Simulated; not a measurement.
C4H2⁺, relaxed as a doublet with UKS PBE-D4/def2-TZVP, starting from the GFN2-xTB geometry. Force threshold 0.02 eV/Å.

The relaxation made no stability test and no search for a lower SCF solution. Another isomer (doublet) lies 0.76 eV lower at PBE0-D4/def2-TZVP; other spin states weren't run for this one.

Start:

Cartesian coordinates in Å:
```
C -1.088 0.255 0.224
C 0.306 0.544 0.534
C 1.088 -0.256 -0.223
C -0.306 -0.544 -0.534
H 2.087 -0.551 -0.487
H -2.087 0.550 0.487
```

```csv
step,energy (eV),largest force component (eV/Å),SCF passes
1,-4161.9445,1.170,18
2,-4161.9829,0.807,23
3,-4162.0277,0.758,24
4,-4162.0383,0.119,22
5,-4162.0388,0.016,22
```

Force components are those of the run's own axes.

End:

Cartesian coordinates in Å:
```
C -1.086 0.284 0.251
C 0.263 0.538 0.527
C 1.086 -0.284 -0.251
C -0.263 -0.538 -0.527
H 2.111 -0.552 -0.488
H -2.111 0.552 0.488
```

By distances, no bond broke or formed. The bond that changes most is C3–C4, from 1.46 to 1.40 Å (atoms count from 1).

No frequencies were taken in this run, so the end may be a saddle point.

It took 3.7 s on 4 threads of Arm Neoverse V2 on a shared host.
